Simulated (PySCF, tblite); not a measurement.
# HO2 radical: changes of charge, part 3 of 4

tblite 0.8.0 and PySCF 2.14.0. Atoms count from 0. The steps go on from the part before.

### 29 Changes of charge: wB97X-D3(BJ)/ma-def2-TZVP

This step combines the energies above: geometries from PBE0-D3(BJ)/ma-def2-SVP, zero-point and thermal terms from PBE0-D3(BJ)/ma-def2-SVP.

Job settings and geometry (Å):

```
{"job": {"kind": "rx", "dirs": [1, -1], "geom": {"xc": "PBE0", "basis": "ma-def2-SVP", "d3": "d3bj", "grid": 1}, "hess": 1, "level": {"xc": "wB97X", "basis": "ma-def2-TZVP", "d3": "d3bj"}}, "charge": 0, "multiplicity": 2}
O     -0.356841    -0.212940     0.909841
O     -0.101145     0.399920    -0.209540
H      0.480866    -0.192089    -0.725406
```

Output (the driver's rows laid out field by field):

```text
ionisation and electron attachment, wB97X-D3(BJ)/ma-def2-TZVP // PBE0-D3(BJ)/ma-def2-SVP

row 1
  change                  oxidation
  charge                  1
  multiplicity            1
  vertical_ev             12.3462
  vertical_s2             0.0
  formula                 HO2
  smiles                  O=[OH+]
  kept                    yes
  pieces                  1
  point_group             Cs
  adiabatic_electronic_ev 11.9057
  adiabatic_ev            11.9025
  free_energy_ev          11.9247
  s2                      0.0
  bonds_moved             0 1 1.302 1.178; 1 2 0.977 1.027
  charge_moved            0 O 0.479; 1 O 0.421; 2 H 0.1
  vertical_back_ev        11.3198
  relaxation_parent_ev    0.586
  relaxation_ion_ev       0.4405
  reorganisation_ev       1.0265

row 2
  change                  oxidation
  charge                  1
  multiplicity            3
  vertical_ev             11.5781
  vertical_s2             2.007
  formula                 HO2
  kept                    yes
  pieces                  1
  point_group             Cs
  adiabatic_electronic_ev 11.3597
  adiabatic_ev            11.3275
  free_energy_ev          11.3212
  s2                      2.007
  bonds_moved             0 1 1.302 1.205; 1 2 0.977 1.019
  spin_on                 0 O 1.367; 1 O 0.602
  charge_moved            0 O 0.577; 1 O 0.301; 2 H 0.123
  vertical_back_ev        10.9513
  relaxation_parent_ev    0.4084
  relaxation_ion_ev       0.2183
  reorganisation_ev       0.6267

row 3
  change                  reduction
  charge                  -1
  multiplicity            1
  vertical_ev             0.3498
  vertical_s2             0.0
  formula                 HO2
  smiles                  [O-]O
  kept                    yes
  pieces                  1
  point_group             Cs
  adiabatic_electronic_ev 0.8891
  adiabatic_ev            0.919
  free_energy_ev          0.9082
  s2                      0.0
  bonds_moved             0 1 1.302 1.481; 1 2 0.977 0.962
  charge_moved            0 O -0.614; 1 O -0.324
  vertical_back_ev        1.3487
  relaxation_parent_ev    0.4597
  relaxation_ion_ev       0.5393
  reorganisation_ev       0.999

row 4
  change                  reduction
  charge                  -1
  multiplicity            3
  vertical_ev             -1.6794
  vertical_s2             2.005
  unbound                 yes
```

Run time: 38 s. Hardware: 1 thread of Arm Neoverse V1, shared host.

Energy taken up on oxidation, or given off on reduction (eV; adiabatic with zero-point energy):

```
                    change              product  vertical  adiabatic  free energy  reorganisation  ⟨S²⟩
oxidation (multiplicity 1)              O=[OH+]     12.35      11.90        11.92            1.03  0.00
oxidation (multiplicity 3)  HO2, multiplicity 3     11.58      11.33        11.32            0.63  2.01
reduction (multiplicity 1)                [O-]O      0.35       0.92         0.91            1.00  0.00
reduction (multiplicity 3)                    –     -1.68          –            –               –     –
```

On oxidation to multiplicity 1 charge changes most on O0 (+0.48 e), O1 (+0.42 e), H2 (+0.10 e); the bond O0–O1 goes from 1.302 to 1.178 Å.

On oxidation to multiplicity 3 charge changes most on O0 (+0.58 e), O1 (+0.30 e), H2 (+0.12 e); the spin sits on O0 (1.37), O1 (0.60); the bond O0–O1 goes from 1.302 to 1.205 Å.

On reduction to multiplicity 1 charge changes most on O0 (-0.61 e), O1 (-0.32 e); the bond O0–O1 goes from 1.302 to 1.481 Å.

### 30 Single point (HO2 radical): LDA/aug-cc-pVTZ

Geometry: PBE0-D3(BJ)/ma-def2-SVP.

Job settings and geometry (Å):

```
{"job": {"kind": "sp", "xc": "LDA", "basis": "aug-cc-pVTZ", "grid": 2}, "charge": 0, "multiplicity": 2}
O     -0.356841    -0.212940     0.909841
O     -0.101145     0.399920    -0.209540
H      0.480866    -0.192089    -0.725406
```

Log:

```text
coarse grid: 2792 points
cycle   1  E = -149.8752751891  dE =  2.285e-01  |g| = 2.999e-01  |ddm| = 2.375e+00
cycle   2  E = -149.7963089663  dE =  7.897e-02  |g| = 5.402e-01  |ddm| = 9.911e-01
cycle   3  E = -149.8999119978  dE = -1.036e-01  |g| = 2.013e-01  |ddm| = 6.795e-01
cycle   4  E = -149.9117915972  dE = -1.188e-02  |g| = 6.619e-02  |ddm| = 2.405e-01
cycle   5  E = -149.9132309059  dE = -1.439e-03  |g| = 9.429e-03  |ddm| = 6.924e-02
cycle   6  E = -149.9132622102  dE = -3.130e-05  |g| = 8.745e-04  |ddm| = 9.872e-03
cycle   7  E = -149.9132625562  dE = -3.460e-07  |g| = 3.104e-04  |ddm| = 1.485e-03
final grid: 27792 points
cycle   8  E = -149.9023873682  dE = -2.193e-05  |g| = 3.440e-03  |ddm| = 5.526e-02
cycle   9  E = -149.9023752871  dE =  1.208e-05  |g| = 6.975e-03  |ddm| = 1.117e-02
cycle  10  E = -149.9023893520  dE = -1.406e-05  |g| = 2.277e-03  |ddm| = 8.106e-03
cycle  11  E = -149.9023912290  dE = -1.877e-06  |g| = 2.511e-04  |ddm| = 2.329e-03
cycle  12  E = -149.9023912492  dE = -2.023e-08  |g| = 2.973e-05  |ddm| = 2.815e-04
cycle  13  E = -149.9023912495  dE = -3.108e-10  |g| = 5.635e-06  |ddm| = 2.988e-05
converged SCF energy = -149.9023912495
```

Wall time 1.8 s (1 thread of Arm Neoverse V1, shared host).

### 31 Single point (HO2+): LDA/aug-cc-pVTZ

Geometry: PBE0-D3(BJ)/ma-def2-SVP, that of another charge or spin state.

Job settings and geometry (Å):

```
{"job": {"kind": "sp", "xc": "LDA", "basis": "aug-cc-pVTZ", "grid": 2}, "charge": 1, "multiplicity": 1}
O     -0.356841    -0.212940     0.909841
O     -0.101145     0.399920    -0.209540
H      0.480866    -0.192089    -0.725406
```

Log:

```text
coarse grid: 2792 points
cycle   1  E = -149.4338260912  dE =  6.699e-01  |g| = 4.039e-01  |ddm| = 3.386e+00
cycle   2  E = -149.1980955139  dE =  2.357e-01  |g| = 9.989e-01  |ddm| = 3.845e+00
cycle   3  E = -149.3576588682  dE = -1.596e-01  |g| = 8.156e-01  |ddm| = 4.034e+00
cycle   4  E = -149.4662141152  dE = -1.086e-01  |g| = 1.003e-01  |ddm| = 6.651e-01
cycle   5  E = -149.3259406677  dE =  1.403e-01  |g| = 5.100e-01  |ddm| = 3.823e+00
cycle   6  E = -149.4605441294  dE = -1.346e-01  |g| = 2.033e-01  |ddm| = 3.804e+00
cycle   7  E = -149.4670932478  dE = -6.549e-03  |g| = 6.353e-02  |ddm| = 1.233e-01
cycle   8  E = -149.3123185498  dE =  1.548e-01  |g| = 5.827e-01  |ddm| = 3.762e+00
cycle   9  E = -149.3117118149  dE =  6.067e-04  |g| = 5.840e-01  |ddm| = 4.409e-02
cycle  10  E = -149.3169125462  dE = -5.201e-03  |g| = 5.658e-01  |ddm| = 1.644e-01
cycle  11  E = -149.3428453866  dE = -2.593e-02  |g| = 4.988e-01  |ddm| = 8.220e-01
...
cycle 183  E = -149.4565528329  dE = -3.924e-07  |g| = 6.295e-04  |ddm| = 1.753e-03
cycle 184  E = -149.4565528849  dE = -5.199e-08  |g| = 1.032e-03  |ddm| = 7.265e-04
cycle 185  E = -149.4565529864  dE = -1.016e-07  |g| = 1.071e-03  |ddm| = 5.813e-04
cycle 186  E = -149.4565528640  dE =  1.224e-07  |g| = 1.371e-03  |ddm| = 2.434e-04
cycle 187  E = -149.4565528453  dE =  1.870e-08  |g| = 1.388e-03  |ddm| = 2.128e-04
cycle 188  E = -149.4565532692  dE = -4.239e-07  |g| = 7.356e-04  |ddm| = 1.283e-03
cycle 189  E = -149.4565536027  dE = -3.334e-07  |g| = 4.638e-04  |ddm| = 1.588e-03
cycle 190  E = -149.4565537787  dE = -1.761e-07  |g| = 5.373e-04  |ddm| = 1.102e-03
not converged; second-order solver
second-order solver failed: KeyError
SCF not converged, last energy = -149.4565537787
```

Run time: 20 s. Hardware: 1 thread of Arm Neoverse V1, shared host.

Diagnosis: After 190 cycles the gradient is still 5.4e-04. Numbers printed on the way are no properties of the molecule.

### 32 Single point (HO2 radical): LDA/aug-cc-pVTZ

Geometry: PBE0-D3(BJ)/ma-def2-SVP, that of another charge or spin state.

Job settings and geometry (Å):

```
{"job": {"kind": "sp", "xc": "LDA", "basis": "aug-cc-pVTZ", "grid": 2}, "charge": 0, "multiplicity": 2}
O      0.199009     0.079364     0.928477
O     -0.101541     0.360456    -0.174794
H     -0.051468    -0.449985    -0.804010
```

Log:

```text
coarse grid: 2792 points
cycle   1  E = -149.8427813894  dE =  4.544e-01  |g| = 3.544e-01  |ddm| = 2.437e+00
cycle   2  E = -149.6257156704  dE =  2.171e-01  |g| = 7.908e-01  |ddm| = 1.426e+00
cycle   3  E = -149.8891210874  dE = -2.634e-01  |g| = 1.365e-01  |ddm| = 1.011e+00
cycle   4  E = -149.8925772200  dE = -3.456e-03  |g| = 8.729e-02  |ddm| = 2.026e-01
cycle   5  E = -149.8949941203  dE = -2.417e-03  |g| = 1.610e-02  |ddm| = 1.029e-01
cycle   6  E = -149.8950773713  dE = -8.325e-05  |g| = 1.992e-03  |ddm| = 1.534e-02
cycle   7  E = -149.8950796267  dE = -2.255e-06  |g| = 3.708e-04  |ddm| = 3.956e-03
final grid: 27792 points
cycle   8  E = -149.8840543788  dE = -2.443e-05  |g| = 2.272e-03  |ddm| = 4.739e-02
cycle   9  E = -149.8840507125  dE =  3.666e-06  |g| = 3.952e-03  |ddm| = 8.327e-03
cycle  10  E = -149.8840565405  dE = -5.828e-06  |g| = 3.952e-04  |ddm| = 5.153e-03
cycle  11  E = -149.8840565399  dE =  5.955e-10  |g| = 4.325e-04  |ddm| = 7.800e-04
cycle  12  E = -149.8840566005  dE = -6.069e-08  |g| = 1.840e-05  |ddm| = 3.914e-04
cycle  13  E = -149.8840566007  dE = -1.326e-10  |g| = 3.534e-06  |ddm| = 2.653e-05
converged SCF energy = -149.8840566007
```

Wall time 1.7 s (1 thread of Arm Neoverse V1, shared host).

### 33 Single point (HO₂+, O=[OH+]): LDA/aug-cc-pVTZ

Geometry: PBE0-D3(BJ)/ma-def2-SVP.

Job settings and geometry (Å):

```
{"job": {"kind": "sp", "xc": "LDA", "basis": "aug-cc-pVTZ", "grid": 2}, "charge": 1, "multiplicity": 1}
O      0.199009     0.079364     0.928477
O     -0.101541     0.360456    -0.174794
H     -0.051468    -0.449985    -0.804010
```

Log:

```text
coarse grid: 2792 points
cycle   1  E = -149.4478882312  dE =  8.493e-01  |g| = 4.044e-01  |ddm| = 3.459e+00
cycle   2  E = -149.1949520257  dE =  2.529e-01  |g| = 1.052e+00  |ddm| = 3.930e+00
cycle   3  E = -149.4667557254  dE = -2.718e-01  |g| = 3.128e-01  |ddm| = 4.056e+00
cycle   4  E = -149.4766651819  dE = -9.909e-03  |g| = 1.595e-01  |ddm| = 4.008e-01
cycle   5  E = -149.4799520112  dE = -3.287e-03  |g| = 9.023e-02  |ddm| = 2.293e-01
cycle   6  E = -149.4813592043  dE = -1.407e-03  |g| = 5.200e-03  |ddm| = 9.766e-02
cycle   7  E = -149.4743988159  dE =  6.960e-03  |g| = 8.876e-02  |ddm| = 1.018e+00
cycle   8  E = -149.4813813561  dE = -6.983e-03  |g| = 1.689e-03  |ddm| = 9.688e-01
cycle   9  E = -149.4813817608  dE = -4.047e-07  |g| = 5.454e-04  |ddm| = 4.555e-03
final grid: 27792 points
cycle  10  E = -149.4699931777  dE = -2.601e-05  |g| = 3.176e-03  |ddm| = 7.092e-02
cycle  11  E = -149.4692482670  dE =  7.449e-04  |g| = 2.895e-02  |ddm| = 3.284e-01
cycle  12  E = -149.4693849925  dE = -1.367e-04  |g| = 2.601e-02  |ddm| = 6.050e-01
cycle  13  E = -149.4699954695  dE = -6.105e-04  |g| = 9.485e-04  |ddm| = 2.930e-01
cycle  14  E = -149.4699957111  dE = -2.417e-07  |g| = 4.793e-04  |ddm| = 5.215e-03
cycle  15  E = -149.4699957442  dE = -3.308e-08  |g| = 1.299e-04  |ddm| = 5.785e-04
cycle  16  E = -149.4699957462  dE = -2.011e-09  |g| = 5.334e-05  |ddm| = 1.855e-04
converged SCF energy = -149.4699957462
```

Run time: 1.6 s. Hardware: 1 thread of Arm Neoverse V1, shared host.

### 34 Single point (HO2+ (triplet)): LDA/aug-cc-pVTZ

Geometry: PBE0-D3(BJ)/ma-def2-SVP, that of another charge or spin state.

Job settings and geometry (Å):

```
{"job": {"kind": "sp", "xc": "LDA", "basis": "aug-cc-pVTZ", "grid": 2}, "charge": 1, "multiplicity": 3}
O     -0.356841    -0.212940     0.909841
O     -0.101145     0.399920    -0.209540
H      0.480866    -0.192089    -0.725406
```

Log:

```text
coarse grid: 2792 points
cycle   1  E = -149.4516274046  dE =  6.521e-01  |g| = 3.015e-01  |ddm| = 2.380e+00
cycle   2  E = -149.3793721810  dE =  7.226e-02  |g| = 5.765e-01  |ddm| = 8.566e-01
cycle   3  E = -149.4319290851  dE = -5.256e-02  |g| = 4.063e-01  |ddm| = 8.633e-01
cycle   4  E = -149.4900095837  dE = -5.808e-02  |g| = 2.463e-02  |ddm| = 3.716e-01
cycle   5  E = -149.4901915090  dE = -1.819e-04  |g| = 1.313e-02  |ddm| = 5.471e-02
cycle   6  E = -149.4902659303  dE = -7.442e-05  |g| = 1.907e-03  |ddm| = 1.886e-02
cycle   7  E = -149.4902668538  dE = -9.235e-07  |g| = 1.134e-03  |ddm| = 3.071e-03
final grid: 27792 points
cycle   8  E = -149.4793681336  dE = -1.439e-05  |g| = 6.249e-03  |ddm| = 5.341e-02
cycle   9  E = -149.4791626285  dE =  2.055e-04  |g| = 2.516e-02  |ddm| = 2.798e-02
cycle  10  E = -149.4793793915  dE = -2.168e-04  |g| = 1.820e-03  |ddm| = 2.380e-02
cycle  11  E = -149.4793806425  dE = -1.251e-06  |g| = 1.661e-04  |ddm| = 2.279e-03
cycle  12  E = -149.4793806510  dE = -8.498e-09  |g| = 2.674e-05  |ddm| = 1.994e-04
converged SCF energy = -149.4793806510
```

Run time: 1.7 s. Hardware: 1 thread of Arm Neoverse V1, shared host.

### 35 Single point (HO₂ radical): LDA/aug-cc-pVTZ

Geometry: PBE0-D3(BJ)/ma-def2-SVP, that of another charge or spin state.

Job settings and geometry (Å):

```
{"job": {"kind": "sp", "xc": "LDA", "basis": "aug-cc-pVTZ", "grid": 2}, "charge": 0, "multiplicity": 2}
O     -0.430392    -0.157813     0.868547
O     -0.093503     0.337907    -0.176804
H      0.569761    -0.190188    -0.741864
```

Log:

```text
coarse grid: 2792 points
cycle   1  E = -149.8523830661  dE =  3.907e-01  |g| = 3.415e-01  |ddm| = 2.410e+00
cycle   2  E = -149.6645788829  dE =  1.878e-01  |g| = 7.442e-01  |ddm| = 1.341e+00
cycle   3  E = -149.8945243353  dE = -2.299e-01  |g| = 1.492e-01  |ddm| = 9.423e-01
cycle   4  E = -149.8991556597  dE = -4.631e-03  |g| = 8.706e-02  |ddm| = 2.140e-01
cycle   5  E = -149.9015802422  dE = -2.425e-03  |g| = 1.441e-02  |ddm| = 9.880e-02
cycle   6  E = -149.9016473731  dE = -6.713e-05  |g| = 1.762e-03  |ddm| = 1.373e-02
cycle   7  E = -149.9016490698  dE = -1.697e-06  |g| = 3.543e-04  |ddm| = 3.354e-03
final grid: 27792 points
cycle   8  E = -149.8901140627  dE = -2.151e-05  |g| = 2.615e-03  |ddm| = 4.146e-02
cycle   9  E = -149.8901096725  dE =  4.390e-06  |g| = 4.351e-03  |ddm| = 9.303e-03
cycle  10  E = -149.8901168457  dE = -7.173e-06  |g| = 2.902e-04  |ddm| = 5.769e-03
cycle  11  E = -149.8901168299  dE =  1.584e-08  |g| = 3.769e-04  |ddm| = 6.047e-04
cycle  12  E = -149.8901168770  dE = -4.711e-08  |g| = 1.833e-05  |ddm| = 3.411e-04
cycle  13  E = -149.8901168771  dE = -1.138e-10  |g| = 3.724e-06  |ddm| = 2.504e-05
converged SCF energy = -149.8901168771
```

Run time: 1.9 s. Hardware: 1 thread of Arm Neoverse V1, shared host.

### 36 Single point (HO2+ (triplet)): LDA/aug-cc-pVTZ

Geometry: PBE0-D3(BJ)/ma-def2-SVP.

Job settings and geometry (Å):

```
{"job": {"kind": "sp", "xc": "LDA", "basis": "aug-cc-pVTZ", "grid": 2}, "charge": 1, "multiplicity": 3}
O     -0.430392    -0.157813     0.868547
O     -0.093503     0.337907    -0.176804
H      0.569761    -0.190188    -0.741864
```

Log:

```text
coarse grid: 2792 points
cycle   1  E = -149.4696027600  dE =  7.735e-01  |g| = 2.531e-01  |ddm| = 2.413e+00
cycle   2  E = -149.4873677360  dE = -1.776e-02  |g| = 1.956e-01  |ddm| = 6.189e-01
cycle   3  E = -149.4992986121  dE = -1.193e-02  |g| = 3.790e-02  |ddm| = 2.533e-01
cycle   4  E = -149.4993939099  dE = -9.530e-05  |g| = 3.496e-02  |ddm| = 7.757e-02
cycle   5  E = -149.4996161589  dE = -2.222e-04  |g| = 2.126e-02  |ddm| = 4.823e-02
cycle   6  E = -149.4997840500  dE = -1.679e-04  |g| = 1.660e-03  |ddm| = 2.224e-02
cycle   7  E = -149.4997848280  dE = -7.780e-07  |g| = 6.338e-04  |ddm| = 2.296e-03
final grid: 27792 points
cycle   8  E = -149.4883096516  dE = -2.181e-05  |g| = 3.009e-03  |ddm| = 3.979e-02
cycle   9  E = -149.4882824880  dE =  2.716e-05  |g| = 9.548e-03  |ddm| = 1.112e-02
cycle  10  E = -149.4883121577  dE = -2.967e-05  |g| = 9.956e-04  |ddm| = 9.132e-03
cycle  11  E = -149.4883125037  dE = -3.460e-07  |g| = 1.647e-04  |ddm| = 1.347e-03
cycle  12  E = -149.4883125128  dE = -9.100e-09  |g| = 1.896e-05  |ddm| = 2.105e-04
converged SCF energy = -149.4883125128
```

Run time: 1.7 s. Hardware: 1 thread of Arm Neoverse V1, shared host.

### 37 Single point (HO2−): LDA/aug-cc-pVTZ

Geometry: PBE0-D3(BJ)/ma-def2-SVP, that of another charge or spin state.

Job settings and geometry (Å):

```
{"job": {"kind": "sp", "xc": "LDA", "basis": "aug-cc-pVTZ", "grid": 2}, "charge": -1, "multiplicity": 1}
O     -0.356841    -0.212940     0.909841
O     -0.101145     0.399920    -0.209540
H      0.480866    -0.192089    -0.725406
```

Log:

```text
coarse grid: 2792 points
cycle   1  E = -149.7192691011  dE =  3.845e-01  |g| = 9.707e-01  |ddm| = 3.330e+00
cycle   2  E = -145.0333223413  dE =  4.686e+00  |g| = 3.411e+00  |ddm| = 1.879e+02
cycle   3  E = -149.8899494180  dE = -4.857e+00  |g| = 4.489e-01  |ddm| = 1.878e+02
cycle   4  E = -149.8909050957  dE = -9.557e-04  |g| = 5.285e-01  |ddm| = 1.122e+00
cycle   5  E = -149.3371343529  dE =  5.538e-01  |g| = 1.125e+00  |ddm| = 2.303e+01
cycle   6  E = -149.9329220180  dE = -5.958e-01  |g| = 9.727e-02  |ddm| = 2.306e+01
cycle   7  E = -149.3417693493  dE =  5.912e-01  |g| = 1.113e+00  |ddm| = 2.154e+01
cycle   8  E = -149.3427523915  dE = -9.830e-04  |g| = 1.111e+00  |ddm| = 2.440e-02
cycle   9  E = -149.3587100842  dE = -1.596e-02  |g| = 1.084e+00  |ddm| = 6.629e-01
cycle  10  E = -149.9342755510  dE = -5.756e-01  |g| = 5.142e-02  |ddm| = 2.090e+01
cycle  11  E = -149.9342515206  dE =  2.403e-05  |g| = 5.335e-02  |ddm| = 2.895e-02
...
cycle 183  E = -149.9250437013  dE = -3.386e-06  |g| = 7.457e-03  |ddm| = 1.675e-02
cycle 184  E = -149.9250440006  dE = -2.993e-07  |g| = 8.071e-03  |ddm| = 1.445e-02
cycle 185  E = -149.9250398418  dE =  4.159e-06  |g| = 9.509e-03  |ddm| = 1.212e-02
cycle 186  E = -149.9250262732  dE =  1.357e-05  |g| = 1.231e-02  |ddm| = 9.622e-03
cycle 187  E = -149.9250460645  dE = -1.979e-05  |g| = 8.631e-03  |ddm| = 1.878e-02
cycle 188  E = -149.9250529733  dE = -6.909e-06  |g| = 7.472e-03  |ddm| = 1.480e-02
cycle 189  E = -149.9250414628  dE =  1.151e-05  |g| = 1.048e-02  |ddm| = 9.005e-03
cycle 190  E = -149.9250528885  dE = -1.143e-05  |g| = 8.147e-03  |ddm| = 1.624e-02
not converged; second-order solver
second-order solver failed: KeyError
SCF not converged, last energy = -149.9250528885
```

Run time: 22 s. Hardware: 1 thread of Arm Neoverse V1, shared host.

**What went wrong.** After 190 cycles the gradient is still 8.1e-03. The remedy is to try a level shift, damping or smearing: with standard settings such a stall mostly means levels near the gap that swap their filling. Numbers printed on the way are no properties of the molecule.

### 38 Single point (HO₂ radical): LDA/aug-cc-pVTZ

Geometry: PBE0-D3(BJ)/ma-def2-SVP, that of another charge or spin state.

Job settings and geometry (Å):

```
{"job": {"kind": "sp", "xc": "LDA", "basis": "aug-cc-pVTZ", "grid": 2}, "charge": 0, "multiplicity": 2}
O     -0.167255    -0.248618     1.031425
O      0.163899     0.472228    -0.219082
H      0.049795    -0.233399    -0.862841
```

Log:

```text
coarse grid: 2792 points
cycle   1  E = -149.8728367257  dE =  3.310e-02  |g| = 2.380e-01  |ddm| = 2.305e+00
cycle   2  E = -149.8364497361  dE =  3.639e-02  |g| = 3.822e-01  |ddm| = 7.337e-01
cycle   3  E = -149.8617652305  dE = -2.532e-02  |g| = 3.172e-01  |ddm| = 5.969e-01
cycle   4  E = -149.8963125308  dE = -3.455e-02  |g| = 6.441e-02  |ddm| = 3.295e-01
cycle   5  E = -149.8977722772  dE = -1.460e-03  |g| = 9.831e-03  |ddm| = 6.570e-02
cycle   6  E = -149.8978105150  dE = -3.824e-05  |g| = 1.315e-03  |ddm| = 1.115e-02
cycle   7  E = -149.8978114660  dE = -9.510e-07  |g| = 8.314e-04  |ddm| = 3.022e-03
final grid: 27792 points
cycle   8  E = -149.8862626598  dE = -1.444e-05  |g| = 5.759e-03  |ddm| = 4.566e-02
cycle   9  E = -149.8860810103  dE =  1.816e-04  |g| = 2.313e-02  |ddm| = 2.557e-02
cycle  10  E = -149.8862700766  dE = -1.891e-04  |g| = 2.926e-03  |ddm| = 2.228e-02
cycle  11  E = -149.8862734804  dE = -3.404e-06  |g| = 2.839e-04  |ddm| = 3.144e-03
cycle  12  E = -149.8862735104  dE = -2.994e-08  |g| = 5.066e-05  |ddm| = 3.521e-04
cycle  13  E = -149.8862735115  dE = -1.130e-09  |g| = 1.140e-05  |ddm| = 5.133e-05
converged SCF energy = -149.8862735115
```

Run time: 1.8 s. Hardware: 1 thread of Arm Neoverse V1, shared host.

### 39 Single point (HO2−, [O-]O): LDA/aug-cc-pVTZ

Geometry: PBE0-D3(BJ)/ma-def2-SVP.

Job settings and geometry (Å):

```
{"job": {"kind": "sp", "xc": "LDA", "basis": "aug-cc-pVTZ", "grid": 2}, "charge": -1, "multiplicity": 1}
O     -0.167255    -0.248618     1.031425
O      0.163899     0.472228    -0.219082
H      0.049795    -0.233399    -0.862841
```

Log:

```text
coarse grid: 2792 points
cycle   1  E = -149.7716995602  dE =  1.342e-01  |g| = 8.759e-01  |ddm| = 3.214e+00
cycle   2  E = -145.1699127248  dE =  4.602e+00  |g| = 3.096e+00  |ddm| = 1.246e+02
cycle   3  E = -149.8377927914  dE = -4.668e+00  |g| = 7.517e-01  |ddm| = 1.245e+02
cycle   4  E = -149.9285609319  dE = -9.077e-02  |g| = 3.189e-01  |ddm| = 8.327e-01
cycle   5  E = -149.9468838962  dE = -1.832e-02  |g| = 1.652e-01  |ddm| = 6.181e-01
cycle   6  E = -149.9514006897  dE = -4.517e-03  |g| = 3.485e-02  |ddm| = 1.766e-01
cycle   7  E = -149.9516817859  dE = -2.811e-04  |g| = 4.339e-03  |ddm| = 4.480e-02
cycle   8  E = -149.9516854240  dE = -3.638e-06  |g| = 1.281e-03  |ddm| = 4.129e-03
final grid: 27792 points
cycle   9  E = -149.9403922862  dE = -1.995e-05  |g| = 4.607e-03  |ddm| = 6.297e-02
cycle  10  E = -149.9403632763  dE =  2.901e-05  |g| = 1.382e-02  |ddm| = 1.694e-02
cycle  11  E = -149.9403953485  dE = -3.207e-05  |g| = 1.400e-03  |ddm| = 1.339e-02
cycle  12  E = -149.9403956646  dE = -3.161e-07  |g| = 7.052e-04  |ddm| = 2.461e-03
cycle  13  E = -149.9403957626  dE = -9.802e-08  |g| = 8.132e-05  |ddm| = 1.064e-03
cycle  14  E = -149.9403957642  dE = -1.588e-09  |g| = 8.939e-06  |ddm| = 1.096e-04
converged SCF energy = -149.9403957642
```

It took 1.5 s on 1 thread of Arm Neoverse V1, shared host.

[end of part 3 of 4]
